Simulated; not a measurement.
in.yaml

```yaml
crystal:
  periodic: [false, false, false]
  atoms:
    - {symbol: Si, position_ang: [0.062749, -0.007649, 1.956721]}
    - {symbol: B, position_ang: [-0.102125, -0.041281, 0.060200]}
    - {symbol: Si, position_ang: [-0.025505, 0.077147, -1.906095]}
    - {symbol: H, position_ang: [0.057604, -1.493723, -2.056353]}
basis:
  gaussian: {orbitals: cc-pVDZ}
magnetization: {spin_polarized: true, initial_magnetization: 2}
hamiltonian: {xc: {name: CAM-B3LYP}}
```

```sh
$ dft run in.yaml --threads 1 --pin off --events-out ev --progress --plain --max-ram 2393MiB
```

(1) Roughly how long does this take on 1 thread of Arm Neoverse V2, shared host, and how much host memory?

```
  # Exact exchange under (alpha + beta erf(omega r))/r, Becke's under what is left of 1/r.
546 factors; integrals over basis functions are off by at most 1.1e-3 eV
197 factors; integrals over basis functions are off by at most 2.0e-5 eV
mean field evaluation 1: about -16440.3736 eV, gradient 1.2e1 eV
mean field evaluation 2: about -16440.6068 eV, gradient 1.1e1 eV
mean field evaluation 4: about -16441.7052 eV, gradient 5.3e-1 eV
mean field evaluation 8: about -16441.7683 eV, gradient 1.9e-1 eV
mean field evaluation 16: about -16441.7742 eV, gradient 2.3e-2 eV
mean field evaluation 32: about -16441.7747 eV, gradient 6.0e-4 eV
mean field evaluation 64: about -16441.7553 eV, gradient 2.6e-1 eV
mean field -16441.77473831 eV, -604.2240769977 hartree, gradient 1.1e-5 eV, S^2 2.006361; 6 other end points of the search recorded, 0 dependent functions left out
reference -16441.77484657 eV, -604.2240809762 hartree; 18, 16 occupied and 37, 39 virtual orbitals, 546 factors
Total energy: -16441.77484657 eV, -604.2240809762 hartree
```

Answers

(1) 7 s wall and 0.13 GiB.
